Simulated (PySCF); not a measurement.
These 6 structures share the formula C5H11Cl. The calculation used PySCF, PBE0-D3(BJ)/def2-SVP geometry optimisation, gas phase. One conformer each; no zero-point energy, no entropy. No frequencies were run at this level. Point groups hold within 0.08 Å.

Question: Rank from lowest to highest electronic energy at this level (kcal/mol).
A. 1-chloro-2,2-dimethylpropane, `CC(C)(C)CCl`
B. `[CH3:1][CH:2]([CH3:3])[CH2:4][CH2:5][Cl:6]` with C1–C2–C4–C5 -55°, C2–C4–C5–Cl6 -58°
C. `[CH3:1][CH2:2][CH2:3][CH2:4][CH2:5][Cl:6]` with C1–C2–C3–C4 180°, C2–C3–C4–C5 180°, C3–C4–C5–Cl6 180°
D. `[CH3:1][CH2:2][C:3]([CH3:4])([CH3:5])[Cl:6]` with C1–C2–C3–C4 179° (2-chloro-2-methylbutane)
E. `[CH3:1][CH2:2][CH2:3][C@@H:4]([CH3:5])[Cl:6]` with C1–C2–C3–C4 -179°, C2–C3–C4–C5 176°
F. `[CH3:1][CH2:2][C@H:3]([CH3:4])[CH2:5][Cl:6]` with C1–C2–C3–C4 -168°, C2–C3–C5–Cl6 -172° (1-chloro-2-methylbutane)

Answer: D (0.0), E (2.2), A (2.6), B (4.3), F (5.0), C (6.0).

Neighbours under 2.5 kcal/mol apart (CCC(C)(C)Cl and CCC[C@@H](C)Cl; CCC[C@@H](C)Cl and CC(C)(C)CCl; CC(C)(C)CCl and CC(C)CCCl; CC(C)CCCl and CC[C@H](C)CCl; others) can change places with a better method, another conformer or zero-point energy.

| SMILES | E (Eh) | E rel (kcal/mol) | dipole (D) | point group | A, B, C (MHz) |
| --- | --- | --- | --- | --- | --- |
| CCC(C)(C)Cl | -656.70412 | 0.0 | 2.03 | C1 | 3041, 2404, 1936 |
| CCC[C@@H](C)Cl | -656.70057 | 2.2 | 1.94 | C1 | 4394, 1523, 1206 |
| CC(C)(C)CCl | -656.69991 | 2.6 | 1.88 | Cs | 4398, 1718, 1713 |
| CC(C)CCCl | -656.69727 | 4.3 | 1.78 | C1 | 4960, 1419, 1358 |
| CC[C@H](C)CCl | -656.69614 | 5.0 | 2.04 | C1 | 4494, 1507, 1208 |
| CCCCCCl | -656.69463 | 6.0 | 2.12 | Cs | 15038, 791.5, 770.0 |

As an exercise, what shares would exp(−E/RT) give at 2000 K from these electronic energies alone (no entropy, no degeneracies)?

RT = 3.974 kcal/mol: CCC(C)(C)Cl 34.1 %, CCC[C@@H](C)Cl 19.5 %, CC(C)(C)CCl 17.5 %, CC(C)CCCl 11.6 %, CC[C@H](C)CCl 9.7 %, CCCCCCl 7.6 %.

Time and hardware: 6 timed runs behind this (PBE0-D3(BJ)/def2-SVP geometry optimisation; inputs of 17 atoms) took 29 to 69 s of wall time each (median 48 s), on one thread of various Arm Neoverse and Intel Xeon processors. The hosts were shared with other jobs.
